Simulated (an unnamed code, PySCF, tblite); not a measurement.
Potential energy surface of CS2, singlet: map of symmetric stretch and bend. Scanned: C-S bond length and S-C-S angle.

Levels: GFN2-xTB, 300 K electronic temperature (tblite); RHF/cc-pVDZ (PySCF); r2SCAN/cc-pVDZ (PySCF); M06-2X/cc-pVDZ (PySCF); RKS-PBE/cc-pVDZ = unnamed code with restricted PBE/cc-pVDZ.

Energies in mEh at chosen points (x: C-S bond length (Å); y: S-C-S angle (°)), relative to x = 1.55, y = 180:

```
method           (1.86, 154.09)  (1.71, 119.55)  (1.55, 162.73)  (1.94, 93.64)  (1.63, 145.45)  (1.94, 110.91)  (1.47, 85)
---------------  --------------  --------------  --------------  -------------  --------------  --------------  ----------
GFN2-xTB                  114.4            75.2             3.6          168.8            23.3           173.2       178.3
RHF                       369.9           240.1           399.8          211.3           331.2           261.6       222.0
r2SCAN                    106.2            94.5             6.3          190.9            27.6           190.3       232.1
M06-2X                    116.4           226.8             6.4          199.0            30.5           245.9       218.6
RKS-PBE/cc-pVDZ            95.2            86.5             6.1          177.9            24.0           175.5       231.4
```
